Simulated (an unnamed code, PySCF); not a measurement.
Complex: CH4O (SMILES CO) (first 6 atoms) with CH4O (SMILES CO); geometry from B3LYP-D3(BJ)/def2-TZVP, rigid monomers moved along the line of their centres of mass till O2···H12 is 2.62 Å.
(charge 0, multiplicity 1):
```json
[
 {"atom": "C", "x (Å)": "0.3047", "y (Å)": "-0.5928", "z (Å)": "-0.1516"},
 {"atom": "O", "x (Å)": "-0.6332", "y (Å)": "0.2390", "z (Å)": "0.5350"},
 {"atom": "H", "x (Å)": "0.0647", "y (Å)": "-1.6530", "z (Å)": "-0.0359"},
 {"atom": "H", "x (Å)": "1.2762", "y (Å)": "-0.4058", "z (Å)": "0.3010"},
 {"atom": "H", "x (Å)": "0.3547", "y (Å)": "-0.3419", "z (Å)": "-1.2145"},
 {"atom": "H", "x (Å)": "-1.5125", "y (Å)": "0.0886", "z (Å)": "0.1731"},
 {"atom": "C", "x (Å)": "0.5654", "y (Å)": "0.5281", "z (Å)": "4.6707"},
 {"atom": "O", "x (Å)": "-0.1249", "y (Å)": "-0.5006", "z (Å)": "3.9879"},
 {"atom": "H", "x (Å)": "1.4753", "y (Å)": "0.8413", "z (Å)": "4.1431"},
 {"atom": "H", "x (Å)": "0.8567", "y (Å)": "0.1374", "z (Å)": "5.6460"},
 {"atom": "H", "x (Å)": "-0.0609", "y (Å)": "1.4143", "z (Å)": "4.8305"},
 {"atom": "H", "x (Å)": "-0.3751", "y (Å)": "-0.1716", "z (Å)": "3.1096"}
]
```

Interaction energies are E(AB) − E(A) − E(B) at the monomers' geometry in the complex; basis-set methods are counterpoise corrected. Rows marked so take none.

Rows in 3-21G, 6-31G* carry no dispersion term and start afresh at each structure (6-31G* with six Cartesian d functions).

The values were computed with the unnamed code (Gaussian orbitals); PySCF for 3-21G rows, 6-31G* rows, the dispersion terms.

### Question
One of these levels gives -3.16 kcal/mol for the interaction energy. Which?
A. B3LYP/3-21G (no counterpoise)
B. PBE-D4/def2-TZVPPD
C. HF/3-21G (no counterpoise)
D. B3LYP/6-31G*

### Answer
D, B3LYP/6-31G*. The others give -5.37 (HF/3-21G (no counterpoise)), -3.56 (PBE-D4/def2-TZVPPD), -5.99 (B3LYP/3-21G (no counterpoise))

The unnamed code is a program for electronic structure.
